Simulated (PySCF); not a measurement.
Geometries of 6 isomers of C3H6O2, from PySCF, PBE0-D3(BJ)/def2-SVP geometry optimisation, gas phase. One conformer each, no zero-point energy, no frequencies.

**Question.** Which is lowest in electronic energy at this level?
A.
```xyz
11
angstrom
C      1.808    0.321    0.160
O      0.447    0.262    0.547
C     -0.405   -0.185   -0.387
C     -1.812   -0.217    0.134
O     -0.056   -0.519   -1.488
H      1.944    0.991   -0.702
H      2.359    0.704    1.027
H      2.182   -0.675   -0.118
H     -2.497   -0.489   -0.676
H     -2.084    0.761    0.555
H     -1.887   -0.954    0.948
```
B.
```xyz
11
angstrom
C      1.857    0.453   -0.145
O      0.554    0.461    0.381
C     -0.268   -0.463   -0.190
C     -1.679   -0.142   -0.324
O     -0.809   -0.159   -1.447
H      1.862    0.725   -1.214
H      2.444    1.192    0.415
H      2.335   -0.538   -0.031
H      0.075   -1.506   -0.083
H     -2.439   -0.933   -0.292
H     -2.008    0.852    0.003
```
C.
```xyz
11
angstrom
C     -1.578    0.242    0.393
C     -0.221   -0.403    0.282
O      0.702    0.582   -0.189
C      1.977    0.213   -0.243
O      2.405   -0.862    0.064
H     -2.317   -0.494    0.743
H     -1.558    1.078    1.107
H     -1.911    0.629   -0.581
H     -0.224   -1.251   -0.422
H      0.135   -0.793    1.249
H      2.589    1.060   -0.619
```
D.
```xyz
11
angstrom
C     -1.075   -0.068    0.004
C     -0.080    1.036    0.319
O      1.113    0.310    0.492
C      1.021   -0.850   -0.290
O     -0.292   -0.948   -0.765
H     -1.440   -0.551    0.932
H     -1.939    0.255   -0.594
H     -0.300    1.591    1.242
H     -0.001    1.753   -0.521
H      1.295   -1.717    0.345
H      1.699   -0.811   -1.164
```
E.
```xyz
11
angstrom
C     -1.457    0.193    0.322
C     -0.159   -0.578    0.200
C      1.042    0.312    0.035
O      1.026    1.515    0.013
O      2.175   -0.395   -0.086
H     -2.307   -0.491    0.456
H     -1.427    0.881    1.179
H     -1.640    0.802   -0.575
H     -0.170   -1.273   -0.656
H      0.027   -1.216    1.080
H      2.891    0.251   -0.184
```
F.
```xyz
11
angstrom
O     -0.740    1.604    0.444
C      0.016    0.453    0.593
C      1.212    0.191   -0.338
O      0.755   -1.130   -0.609
C     -0.494   -0.884    0.028
H     -0.986    1.688   -0.484
H      0.286    0.388    1.657
H      1.199    0.842   -1.237
H      2.226    0.212    0.097
H     -0.772   -1.677    0.742
H     -1.325   -0.749   -0.694
```

**Answer.** E. That is propanoic acid (`O=C(O)CC`), 10.7 kcal/mol below the next.

```csv
SMILES,atoms numbered as above,E (Eh),relative (kcal/mol),relative (kJ/mol),dipole (D)
CCC(=O)O,[CH3:1][CH2:2][C:3](=[O:4])[OH:5],-267.91074,0.0,0.0,1.52
COC(C)=O,[CH3:1][O:2][C:3]([CH3:4])=[O:5],-267.89376,10.7,44.6,1.80
CCOC=O,[CH3:1][CH2:2][O:3][CH:4]=[O:5],-267.88701,14.9,62.3,2.03
C1COCO1,[CH2:1]1[CH2:2][O:3][CH2:4][O:5]1,-267.85311,36.2,151.3,1.18
OC1COC1,[OH:1][CH:2]1[CH2:3][O:4][CH2:5]1,-267.83001,50.7,212.0,0.78
CO[C@H]1CO1,[CH3:1][O:2][C@H:3]1[CH2:4][O:5]1,-267.82195,55.7,233.1,1.28
```

As drawn, the lowest has a C=O bond, an O–H bond and a C(=O)–O unit, which the highest lacks; the highest has a three-membered ring, which the lowest lacks.

Run times: 6 timed runs behind this (PBE0-D3(BJ)/def2-SVP geometry optimisation; inputs of 11 atoms) took 14 to 47 s of wall time each (median 23 s), on one thread (processor not recorded).
